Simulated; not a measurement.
Rock-salt ScN was calculated with PBEsol (PAW).

A relaxed, unreconstructed slab of the (100) face has 12 atoms, two equal faces of 9.973 Å² each and an energy of -14962.2834 eV. A bulk cell of 4 atoms with the same orientation and in-plane k mesh has -4987.9874 eV. Energies are extrapolated to zero smearing.

Run with plane-wave cutoff 500 eV, 14×14×1 k mesh (along the axes of the cell as run), Fermi–Dirac smearing 0.05 eV, scalar-relativistic PAW data made under PBE.

Worked out: γ = (E_slab − N E_bulk per atom)/2A = [-14962.2834 − 12 × (-4987.9874/4)]/(2 × 9.973) = 0.0842 eV/Å². With 16.022 J/m² per eV/Å² this is 1.35 J/m², or 0.84 eV per surface cell and face.

The program is a quantum-chemistry and plane-wave code.
